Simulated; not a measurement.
# How the surface energy of the (111) face of diamond-structure Ge moves with the method

No measured value is used here.

Problem. Put these levels in order of the surface energy of the (111) face that they give for diamond-structure Ge, smallest first: LDA, PBE, PBEsol.

Solution. PBE (1.09 J/m²), PBEsol (1.24 J/m²), LDA (1.34 J/m²)

Computed faces are unreconstructed. Each level is taken at its own relaxed cell. The program's density-functional and Hartree–Fock values are scalar-relativistic unless marked +SOC, with PAW data made under PBE.
